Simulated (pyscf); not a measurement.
H₃C–N(CH₃)–SiH₃ + H atom (H•) → •H₂C–N(CH₃)–SiH₃ + hydrogen (H₂), a hydrogen abstraction (doublet surface; C–H broken, H–H formed). PySCF, gas phase, ωB97X-D3(BJ)/def2-SVP geometries. Energies in kJ/mol from the separated reactants.

Small-basis levels: PySCF, no dispersion term, spherical d functions. AM1 to PM7: differences of heats of formation from MOPAC, which are fitted to 298 K values and so differ in kind from electronic energies by zero-point and thermal terms. Open shells are spin-unrestricted. 

```json
[
 {"level": "HF/6-31G*", "barrier": "79.3", "reaction energy": "-12.8"},
 {"level": "MP2/6-31G*", "barrier": "68.2", "reaction energy": "+1.2"},
 {"level": "SVWN5/6-31G*", "barrier": "-28.4", "reaction energy": "-26.0"},
 {"level": "BP86/6-31G*", "barrier": "(withheld)", "reaction energy": "-51.5"},
 {"level": "B3LYP/3-21G", "barrier": "(withheld)", "reaction energy": "-48.4"},
 {"level": "B3LYP/LANL2DZ", "barrier": "3.5", "reaction energy": "-61.4"},
 {"level": "B3LYP/6-31G*", "barrier": "5.5", "reaction energy": "-46.3"},
 {"level": "AM1", "barrier": "-12.5", "reaction energy": "-139.6"},
 {"level": "PM3", "barrier": "-49.0", "reaction energy": "-169.4"},
 {"level": "ωB97M-D3(BJ)/def2-TZVP", "barrier": "(withheld)", "reaction energy": "-42.1"}
]
```

Problem. Fill in the missing entries.

Solution. 
- BP86/6-31G*, barrier: -12.3
- B3LYP/3-21G, barrier: -0.2
- ωB97M-D3(BJ)/def2-TZVP, barrier: 23.7

Against the last row the barrier runs from -72.7 (PM3) to +55.6 kJ/mol (HF/6-31G*). At SVWN5/6-31G*, BP86/6-31G*, B3LYP/3-21G (barely), AM1, PM3 this geometry lies under at least one side, so the entry may be no barrier of that level: it is a single point on another level's saddle. ωB97M-D3(BJ)/def2-TZVP has limits of its own. One saddle was located; it need not be the lowest between these sides. The angle at the transferred H is 176°.
